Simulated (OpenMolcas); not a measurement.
# P2H4 (diphosphine): a chain of runs

Wanted: the energy (HF/ANO-XS-VDZP), then the energy (CASSCF(4,4)/ANO-XS-VDZP), then a single-point energy (CASPT2(4,4)/ANO-XS-VDZP) of P2H4 (diphosphine). 

The results are computed with OpenMolcas 26.06.

### 1 Starting point

P2H4: 6 atoms, total charge 0, spin state singlet. As SMILES, `PP`. Geometry: relaxed at PBE0-D4/def2-TZVP. This is one conformer, not always the lowest.

Bond lengths: P1–P2 2.227 Å, P1–H3 1.422 Å, P1–H4 1.422 Å, P2–H5 1.422 Å, P2–H6 1.422 Å. Angles: P1–P2–H5 93.6°, P1–P2–H6 93.6°, P2–P1–H3 93.6°, P2–P1–H4 93.6°, H5–P2–H6 92.0°, H3–P1–H4 92.0°.

### 2 A single-point energy at HF/ANO-XS-VDZP (DKH2, RICD fitting) (run 1)

step1.inp reads:

```
* H4P2 Hartree-Fock
>>> EXPORT MOLCAS_PRINT=2

&GATEWAY
  Coord
  6
  bohr
  P      0.68993901    -1.98194476    -0.15552446
  P     -0.69012798     1.98251168     0.14758761
  H     -0.93919388    -2.87540727     1.78579119
  H     -1.08111232    -2.63219952    -2.06906113
  H      0.95015430     2.88107645    -1.78182276
  H      1.07034088     2.62596342     2.07302956
  Basis
  ANO-XS-VDZP
  Group
  NoSym
  RICD

&SEWARD
  Relativistic
  R02E00

&SCF
  PrOrbitals
  1 1
```

On the command line:

```console
export MOLCAS_MEM=1860
pymolcas step1.inp > step1.log
```

The program printed:

```text
--- Start Module: gateway ---
[...]
--- Stop Module: gateway /rc=_RC_ALL_IS_WELL_ ---
--- Start Module: seward ---
[...]
      Basis functions           56
--- Stop Module: seward /rc=_RC_ALL_IS_WELL_ ---
--- Start Module: scf ---
[...]
       Convergence after   9 Iterations
[...]
::    Total SCF energy                               -685.3860310881
[...]
      Total spin, S                                     0.0000000000
[...]
      Total electronic charge=   34.000000
      Total            charge=   -0.000000
[...]
      Dipole Moment (debye):
      Origin of the operator (angstrom)=   -0.0000    0.0001   -0.0019
                   X=  2.0242E-04               Y= -1.2711E-04               Z=  3.4243E-03           Total=  3.4326E-03
      Quadrupole Moment (debye*angstrom):
[...]
--- Stop Module: scf /rc=_RC_ALL_IS_WELL_ ---
[...]
```

Wall time 2.6 s (1 thread of Intel Xeon Platinum 8259CL at 2.50GHz (Skylake/Cascade Lake), shared host); peak memory 0.081 GiB.

### 3 The energy at CASSCF(4,4)/ANO-XS-VDZP (DKH2, RICD fitting) (run 2)

step2.inp reads:

```
>>> EXPORT MOLCAS_PRINT=2
&GATEWAY
Coord
6
bohr
P      0.68993901    -1.98194476    -0.15552446
P     -0.69012798     1.98251168     0.14758761
H     -0.93919388    -2.87540727     1.78579119
H     -1.08111232    -2.63219952    -2.06906113
H      0.95015430     2.88107645    -1.78182276
H      1.07034088     2.62596342     2.07302956
Basis=ANO-XS-VDZP
Group=NoSym
RICD
&SEWARD
Relativistic=R02E00
&RASSCF
FileOrb=$CurrDir/step1.ScfOrb
Spin=1
Nactel=4 0 0
Inactive=15
Ras2=4
OrbListing=Nothing
```

On the command line:

```console
export MOLCAS_MEM=1860
pymolcas step2.inp > step2.log
```

The program printed:

```text
--- Start Module: gateway ---
[...]
--- Stop Module: gateway /rc=_RC_ALL_IS_WELL_ ---
--- Start Module: seward ---
[...]
      Basis functions           56
--- Stop Module: seward /rc=_RC_ALL_IS_WELL_ ---
--- Start Module: rasscf ---
[...]
      Number of active orbitals                  4
[...]
      Spin quantum number                      0.0
[...]
      Active orbitals                            4
[...]
      Number of CSFs                            20
[...]
      Number of root(s) required                 1
[...]
      Convergence after 68 iterations
[...]
      printout of CI-coefficients larger than  0.05 for root  1
      energy=    -685.412028
      conf/sym  1111     Coeff  Weight
             1  2200  -0.98793 0.97600
             7  20ud  -0.05674 0.00322
             8  2002   0.05550 0.00308
            12  0220   0.08841 0.00782
      Natural orbitals and occupation numbers for root  1
      sym 1:   1.972922   1.978799   0.029583   0.018697
      ************************************************************************************************************************
      *                                                    Final results                                                     *
[...]
::    RASSCF root number  1 Total energy:   -685.41202766
[...]
      Total electronic charge=   34.000000
      Total            charge=   -0.000000
[...]
      Dipole Moment (debye):
      Origin of the operator (angstrom)=   -0.0000    0.0001   -0.0019
                   X=  1.7275E-02               Y= -9.9787E-02               Z= -3.6949E-02           Total=  1.0780E-01
      Quadrupole Moment (debye*angstrom):
[...]
--- Stop Module: rasscf /rc=_RC_ALL_IS_WELL_ ---
[...]
```

Wall time 7.5 s (1 thread of Intel Xeon Platinum 8259CL at 2.50GHz (Skylake/Cascade Lake), shared host); peak memory 0.081 GiB.

### 4 A single-point energy at CASPT2(4,4)/ANO-XS-VDZP (DKH2, RICD fitting, ipea shift 0.25 Eh, pt2 variant SS) (run 3)

step3.input reads:

```
>>> EXPORT MOLCAS_PRINT=2

&GATEWAY
  Coord
  6
  bohr
  P      0.68993901    -1.98194476    -0.15552446
  P     -0.69012798     1.98251168     0.14758761
  H     -0.93919388    -2.87540727     1.78579119
  H     -1.08111232    -2.63219952    -2.06906113
  H      0.95015430     2.88107645    -1.78182276
  H      1.07034088     2.62596342     2.07302956
  Basis = ANO-XS-VDZP
  Group = NoSym
  RICD

&SEWARD
  Relativistic = R02E00

&RASSCF
  FileOrb = $CurrDir/step2.RasOrb
  Spin = 1
  Nactel = 4 0 0
  Inactive = 15
  Ras2 = 4
  OrbListing = Nothing

&CASPT2
  Imaginary = 0.2
```

On the command line:

```console
export MOLCAS_MEM=1860
pymolcas step3.input > step3.log
```

The program printed:

```text
--- Start Module: gateway ---
[...]
--- Stop Module: gateway /rc=_RC_ALL_IS_WELL_ ---
[...]
      Basis functions           56
[...]
--- Start Module: rasscf ---
[...]
      Number of active orbitals                  4
[...]
      Spin quantum number                      0.0
[...]
      Active orbitals                            4
[...]
      Number of CSFs                            20
[...]
      Number of root(s) required                 1
[...]
      Convergence after  4 iterations
[...]
      printout of CI-coefficients larger than  0.05 for root  1
      energy=    -685.412028
      conf/sym  1111     Coeff  Weight
             1  2200  -0.98793 0.97600
             7  20ud  -0.05675 0.00322
             8  2002   0.05551 0.00308
            12  0220   0.08842 0.00782
      Natural orbitals and occupation numbers for root  1
      sym 1:   1.972920   1.978798   0.029583   0.018698
      ************************************************************************************************************************
      *                                                    Final results                                                     *
[...]
::    RASSCF root number  1 Total energy:   -685.41202766
[...]
      Total electronic charge=   34.000000
      Total            charge=   -0.000000
[...]
      Dipole Moment (debye):
      Origin of the operator (angstrom)=   -0.0000    0.0001   -0.0019
                   X=  1.7290E-02               Y= -9.9777E-02               Z= -3.6926E-02           Total=  1.0779E-01
      Quadrupole Moment (debye*angstrom):
[...]
--- Stop Module: rasscf /rc=_RC_ALL_IS_WELL_ ---
[...]
--- Start Module: caspt2 ---
[...]
      E2 (Variational):          -0.2232600722
      Total energy:            -685.6352877320
[...]
      Reference weight:           0.90949
[...]
::    CASPT2 Root  1     Total energy:   -685.63528773
[...]
--- Stop Module: caspt2 /rc=_RC_ALL_IS_WELL_ ---
[...]
```

Wall time 3.3 s (1 thread of Intel Xeon Platinum 8259CL at 2.50GHz (Skylake/Cascade Lake), shared host); peak memory 0.081 GiB.

### 5 What came out

```
                                                      quantity          value
                           run 1, HF/ANO-XS-VDZP: total energy  -685.38603 Eh
                          run 1, HF/ANO-XS-VDZP: dipole moment         0.00 D
                            run 1, HF/ANO-XS-VDZP: HOMO energy       -9.26 eV
                            run 1, HF/ANO-XS-VDZP: LUMO energy        3.84 eV
                          run 1, HF/ANO-XS-VDZP: HOMO–LUMO gap       13.10 eV
                  run 2, CASSCF(4,4)/ANO-XS-VDZP: total energy  -685.41203 Eh
run 2, CASSCF(4,4)/ANO-XS-VDZP: dipole moment (CASSCF density)         0.11 D
                  run 3, CASPT2(4,4)/ANO-XS-VDZP: total energy  -685.63529 Eh
run 3, CASPT2(4,4)/ANO-XS-VDZP: dipole moment (CASSCF density)         0.11 D
```

Mulliken charges (run 1, HF/ANO-XS-VDZP) run from -0.11 on P1 to +0.05 on H3; they depend strongly on the basis. The shape has a centre of inversion, so the dipole (run 2, CASSCF(4,4)/ANO-XS-VDZP) should vanish: the solution has broken the symmetry. Mulliken charges (run 3, CASPT2(4,4)/ANO-XS-VDZP) of the CASSCF density run from -0.11 on P2 to +0.06 on H4.
